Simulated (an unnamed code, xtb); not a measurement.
Bonds broken one at a time in the series allenyl-X. Gas-phase values, no solvent. One relaxed conformer stands for each flexible species; it need not be the lowest. Strings in code marks are SMILES.

Quantity: homolytic bond dissociation enthalpy at 298 K (no spin–orbit term), in kcal/mol. Thermal and zero-point terms are GFN2-xTB rigid-rotor harmonic values (xtb).

Case: O–C bond of `C=C=COC`, giving `C=C=C[O]` and `[CH3]`. Geometry of `C=C=COC` (neutral, multiplicity 1, Å):

```xyz
11

C      1.8552    -0.1713    -0.9085
C      0.8512     0.5021    -0.4246
C     -0.1348     1.2189     0.0498
O     -1.2850     0.7615     0.6206
C     -1.4106    -0.6511     0.7013
H      1.8900    -0.4780    -1.9501
H      2.7036    -0.4560    -0.2927
H     -0.1118     2.3013     0.0242
H     -2.3695    -0.8472     1.1744
H     -0.6025    -1.0793     1.3011
H     -1.3858    -1.1008    -0.2954
```

Question: What is the computed homolytic bond dissociation enthalpy at 298 K (no spin–orbit term) (frozen-core MP2/def2-TZVPP // B3LYP-D3(BJ)/def2-TZVP (unnamed code))?

Answer: 79.8 kcal/mol.
